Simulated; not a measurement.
```yaml
crystal:
  periodic: [false, false, false]
  atoms:
    - {symbol: C, position_ang: [0.950764, -0.598940, -0.005759]}
    - {symbol: C, position_ang: [-0.226290, -1.261637, -0.120120]}
    - {symbol: C, position_ang: [0.573413, 0.951601, 0.095931]}
    - {symbol: C, position_ang: [-1.273608, -0.305097, -0.090570]}
    - {symbol: C, position_ang: [1.846465, 0.439266, 0.084642]}
    - {symbol: C, position_ang: [-0.776024, 1.022313, 0.070384]}
    - {symbol: H, position_ang: [-2.319235, -0.583460, -0.152156]}
    - {symbol: H, position_ang: [2.955283, 0.661639, 0.147899]}
    - {symbol: H, position_ang: [-0.362233, -2.297387, -0.299059]}
    - {symbol: H, position_ang: [-1.329047, 1.911491, 0.144339]}
basis:
  gaussian: {orbitals: "6-31++G**"}
hamiltonian: {xc: {name: CAM-B3LYP}, dispersion: d3bj}
```

```sh
$ dft run in.yaml --threads 4 --pin off --events-out ev --progress --plain --max-ram 8704MiB
```

Shortened log:

```
Functional definition: CAM-B3LYP
1380 factors; their error is unknown
372 factors; integrals over basis functions are off by at most 2.7e-5 eV
mean field evaluation 1: about -6272.0027 eV, gradient 5.3e1 eV
mean field evaluation 2: about -6272.6774 eV, gradient 5.3e1 eV
mean field evaluation 4: about -6279.3487 eV, gradient 3.2e0 eV
mean field evaluation 8: about -6279.3770 eV, gradient 2.4e-2 eV
mean field evaluation 16: about -6279.3197 eV, gradient 8.5e-5 eV
mean field -6279.31965534 eV, -230.7607410580 hartree, gradient 1.6e-5 eV, S^2 0.000000; 0 other end points of the search recorded, 0 dependent functions left out
reference -6279.31981905 eV, -230.7607470741 hartree; 20, 20 occupied and 118, 118 virtual orbitals, 1380 factors
Total energy: -6279.50386139 eV, -230.7675105055 hartree
```

Run time 2.8 s (4 threads of Arm Neoverse N1 on a shared host).

The 6-31G sets use Cartesian d functions.
